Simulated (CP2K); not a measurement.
# SiH2OF (SMILES O[SiH]F) at UPBE/DZVP-MOLOPT-SR-GTH (core potential)

Aim: the vertical ionisation energy of SiH2OF at UPBE/DZVP-MOLOPT-SR-GTH (core potential), from 2 runs. 

Program for the calculation: CP2K 2026.2.

2 further runs of the same task are left out: 2 set aside as unsound or not needed.

## Step 1: The system as given

The species is SiH2OF (5 atoms), meant as a doublet with charge 0. SMILES: `O[SiH]F`. The coordinates come from a PBE0-D4/def2-TZVP relaxation. This is one conformer, not always the lowest.

Bond lengths: O1–Si2 1.636 Å, Si2–F3 1.603 Å, O1–H4 0.959 Å, Si2–H5 1.490 Å. Angles: O1–Si2–F3 110.5°, O1–Si2–H5 105.3°, F3–Si2–H5 107.6°, Si2–O1–H4 119.2°.

## Step 2: A single-point energy at UPBE/DZVP-MOLOPT-SR-GTH (core potential)

Input file qs.inp:

```
&FORCE_EVAL
  METHOD QUICKSTEP
  &DFT
    BASIS_SET_FILE_NAME BASIS_MOLOPT
    POTENTIAL_FILE_NAME GTH_POTENTIALS
    MULTIPLICITY 2
    UNRESTRICTED_KOHN_SHAM T
    ! Quickstep
    &QS
      METHOD GPW
      EPS_DEFAULT 1.0E-10
    &END QS
    &MGRID
      CUTOFF 400
      REL_CUTOFF 50
      NGRIDS 4
    &END MGRID
    ! cluster boundary conditions
    &POISSON
      PERIODIC NONE
      POISSON_SOLVER MULTIPOLE
    &END POISSON
    ! self-consistent field
    &SCF
      SCF_GUESS ATOMIC
      EPS_SCF 1.0E-06
      MAX_SCF 30
      &OT
        MINIMIZER DIIS
        PRECONDITIONER FULL_ALL
      &END OT
      &OUTER_SCF
        EPS_SCF 1.0E-06
        MAX_SCF 8
      &END OUTER_SCF
    &END SCF
    &XC
      &XC_FUNCTIONAL PBE
      &END XC_FUNCTIONAL
    &END XC
    &PRINT
      &MOMENTS
        PERIODIC F
        REFERENCE COM
        MAX_MOMENT 1
      &END MOMENTS
      &MO_CUBES
        NLUMO 5
        NHOMO -1
        WRITE_CUBE F
      &END MO_CUBES
      &HIRSHFELD OFF
      &END HIRSHFELD
    &END PRINT
  &END DFT
  ! structure
  &SUBSYS
    &CELL
      ABC 10.3 9.5 7.8
      PERIODIC NONE
    &END CELL
    &COORD
      UNIT bohr
      O     -1.1625595    -1.6716517    -0.5221313
      Si     0.5364932     0.4643057     0.9318240
      F      0.3911733     3.1114341    -0.5349815
      H     -2.9564765    -1.4458295    -0.6387274
      H      3.1913695    -0.4584476     0.7642052
    &END COORD
    &TOPOLOGY
      &CENTER_COORDINATES
      &END CENTER_COORDINATES
    &END TOPOLOGY
    &KIND O
      BASIS_SET DZVP-MOLOPT-SR-GTH-q6
      POTENTIAL GTH-PBE-q6
    &END KIND
    &KIND Si
      BASIS_SET DZVP-MOLOPT-SR-GTH-q4
      POTENTIAL GTH-PBE-q4
    &END KIND
    &KIND F
      BASIS_SET DZVP-MOLOPT-SR-GTH-q7
      POTENTIAL GTH-PBE-q7
    &END KIND
    &KIND H
      BASIS_SET DZVP-MOLOPT-SR-GTH-q1
      POTENTIAL GTH-PBE-q1
    &END KIND
  &END SUBSYS
&END FORCE_EVAL
&GLOBAL
  PROJECT qs
  RUN_TYPE ENERGY
  PRINT_LEVEL MEDIUM
&END GLOBAL
```

Started as:

```
$ OMP_NUM_THREADS=1 cp2k.psmp -i qs.inp -o qs.out
```

Output (excerpt; [...] marks lines left out):

```text
CP2K| version string:                                       CP2K version 2026.2
[...]
 GLOBAL| Method name                                                        CP2K
[...]
 GLOBAL| Run type                                                         ENERGY
[...]
 DFT| Spin unrestricted (spin-polarized) Kohn-Sham calculation               UKS
 DFT| Multiplicity                                                             2
[...]
 DFT| Charge                                                                   0
[...]
 FUNCTIONAL| PBE:
 QS| Method:                                                                 GPW
[...]
 QS| Density cutoff [a.u.]:                                                200.0
[...]
 QS| Relative density cutoff [a.u.]:                                        25.0
[...]
                             - Atoms:                                          5
[...]
                             - Spherical basis functions:                     49
[...]
 Number of electrons:                                                         10
[...]
     1 OT DIIS     0.15E+00    1.1     0.12160260       -43.7493284038 -4.37E+01
[...]
    30 OT DIIS     0.15E+00    1.2     0.00000086       -45.4101748229 -2.68E-10
  *** SCF run converged in    30 steps ***
[...]
  Overlap energy of the core charge distribution:               0.00000005230054
  Self energy of the core charge distribution:               -118.91758014724152
  Core Hamiltonian energy:                                     33.42248469093948
  Hartree energy:                                              50.22149095546165
  Exchange-correlation energy:                                -10.13657037438097
  Total energy:                                               -45.41017482292082
[...]
                     Mulliken Population Analysis
 #  Atom  Element  Kind  Atomic population (alpha,beta) Net charge  Spin moment
       1     O        1         3.202388     3.134530    -0.336918     0.067859
       2     Si       2         2.197123     1.367792     0.435085     0.829331
       3     F        3         3.670617     3.641273    -0.311889     0.029344
       4     H        4         0.420192     0.425764     0.154044    -0.005572
       5     H        4         0.509680     0.430642     0.059678     0.079038
 # Total charge and spin       10.000000     9.000000    -0.000000     1.000000
[...]
  Dipole moment [Debye]
    X= -0.1132858E+01 Y= -0.5511191E+00 Z=  0.6960393E+00  Total=      1.4392948
[...]
 HOMO - LUMO gap [eV] :    5.662321
 ENERGY| Total FORCE_EVAL ( QS ) energy [hartree]            -45.410174822920823
[...]
```

Wall time 38 s (1 thread of Arm Neoverse V2, shared host); peak memory 0.79 GiB.

## Step 3: The singlet cation at the same level

Input file calc.inp:

```
&GLOBAL
   PROJECT_NAME calc
   RUN_TYPE ENERGY
   PRINT_LEVEL MEDIUM
&END GLOBAL

&FORCE_EVAL
   METHOD QUICKSTEP
   &DFT
      BASIS_SET_FILE_NAME BASIS_MOLOPT
      POTENTIAL_FILE_NAME GTH_POTENTIALS
      CHARGE 1
      # Quickstep
      &QS
         METHOD GPW
         EPS_DEFAULT 1.0E-10
      &END QS
      # real-space grids
      &MGRID
         CUTOFF 400
         REL_CUTOFF 50
         NGRIDS 4
      &END MGRID
      # isolated system
      &POISSON
         PERIODIC NONE
         POISSON_SOLVER MULTIPOLE
      &END POISSON
      # self-consistent field
      &SCF
         SCF_GUESS ATOMIC
         EPS_SCF 1.0E-06
         MAX_SCF 80
         ADDED_MOS 10
         &DIAGONALIZATION
            ALGORITHM STANDARD
         &END DIAGONALIZATION
         &MIXING
            METHOD BROYDEN_MIXING
            ALPHA 0.3
            NBUFFER 8
         &END MIXING
      &END SCF
      # exchange and correlation
      &XC
         &XC_FUNCTIONAL PBE
         &END XC_FUNCTIONAL
      &END XC
      # extra output
      &PRINT
         &MOMENTS
            PERIODIC F
            REFERENCE COM
            MAX_MOMENT 1
         &END MOMENTS
         &MO ON
            ENERGIES T
            OCCUPATION_NUMBERS T
            NDIGITS 6
            &EACH
               QS_SCF 0
            &END EACH
            ADD_LAST NUMERIC
         &END MO
         &HIRSHFELD OFF
         &END HIRSHFELD
      &END PRINT
   &END DFT
   &SUBSYS
      # vacuum box
      &CELL
         ABC 10.3 9.5 7.8
         PERIODIC NONE
      &END CELL
      &COORD
         O     -0.615200    -0.884600    -0.276300
         Si     0.283900     0.245700     0.493100
         F      0.207000     1.646500    -0.283100
         H     -1.564500    -0.765100    -0.338000
         H      1.688800    -0.242600     0.404400
      &END COORD
      &TOPOLOGY
         &CENTER_COORDINATES
         &END CENTER_COORDINATES
      &END TOPOLOGY
      &KIND O
         BASIS_SET DZVP-MOLOPT-SR-GTH-q6
         POTENTIAL GTH-PBE-q6
      &END KIND
      &KIND Si
         BASIS_SET DZVP-MOLOPT-SR-GTH-q4
         POTENTIAL GTH-PBE-q4
      &END KIND
      &KIND F
         BASIS_SET DZVP-MOLOPT-SR-GTH-q7
         POTENTIAL GTH-PBE-q7
      &END KIND
      &KIND H
         BASIS_SET DZVP-MOLOPT-SR-GTH-q1
         POTENTIAL GTH-PBE-q1
      &END KIND
   &END SUBSYS
&END FORCE_EVAL
```

Started as:

```
$ OMP_NUM_THREADS=1 cp2k.psmp -i calc.inp > calc.out 2>&1
```

Output (excerpt; [...] marks lines left out):

```text
CP2K| version string:                                       CP2K version 2026.2
[...]
 GLOBAL| Method name                                                        CP2K
[...]
 GLOBAL| Run type                                                         ENERGY
[...]
 DFT| Spin restricted Kohn-Sham (RKS) calculation                            RKS
 DFT| Multiplicity                                                             1
[...]
 DFT| Charge                                                                   1
[...]
 FUNCTIONAL| PBE:
 QS| Method:                                                                 GPW
[...]
 QS| Density cutoff [a.u.]:                                                200.0
[...]
 QS| Relative density cutoff [a.u.]:                                        25.0
[...]
                             - Atoms:                                          5
[...]
                             - Spherical basis functions:                     49
[...]
 Number of electrons:                                                         18
[...]
     1 NoMix/Diag. 0.30E+00    0.7     0.83174624       -44.3367339357 -4.43E+01
[...]
    20 Broy./Diag. 0.30E+00    0.9     0.00000055       -45.0889440608 -3.78E-06
  *** SCF run converged in    20 steps ***
[...]
  Overlap energy of the core charge distribution:               0.00000005230053
  Self energy of the core charge distribution:               -118.91758014724152
  Core Hamiltonian energy:                                     32.87281417968571
  Hartree energy:                                              50.73149297750603
  Exchange-correlation energy:                                 -9.77567112309181
  Total energy:                                               -45.08894406084107
[...]
                     Mulliken Population Analysis
 #  Atom  Element  Kind  Atomic population                           Net charge
       1     O        1          6.167465                             -0.167465
       2     Si       2          3.027110                              0.972890
       3     F        3          7.159216                             -0.159216
       4     H        4          0.788690                              0.211310
       5     H        4          0.857519                              0.142481
 # Total charge                             18.000000                  1.000000
[...]
 ENERGY| Total FORCE_EVAL ( QS ) energy [hartree]            -45.088944060841065
[...]
```

It took 17 s on 1 thread of Arm Neoverse V2, shared host; peak memory 1.1 GiB.

## Step 4: Summary of results

At UPBE/DZVP-MOLOPT-SR-GTH (core potential):

```
                                          quantity         value
                      doublet SiH2OF: total energy  -45.41017 Eh
                     doublet SiH2OF: dipole moment        1.44 D
doublet SiH2OF: HOMO energy (highest over α and β)      -4.96 eV
 doublet SiH2OF: LUMO energy (lowest over α and β)      -2.72 eV
                              doublet SiH2OF: ⟨S²⟩         0.752
                      singlet cation: total energy  -45.08894 Eh
                       singlet cation: HOMO energy     -15.62 eV
                       singlet cation: LUMO energy     -12.25 eV
                     singlet cation: HOMO–LUMO gap       3.37 eV
vertical ionisation energy (to the singlet cation)      8.741 eV
```

What this shows: The vertical ionisation energy comes to 8.74 eV (843 kJ/mol). Only the singlet of the ionised species was computed; a triplet could lie lower.
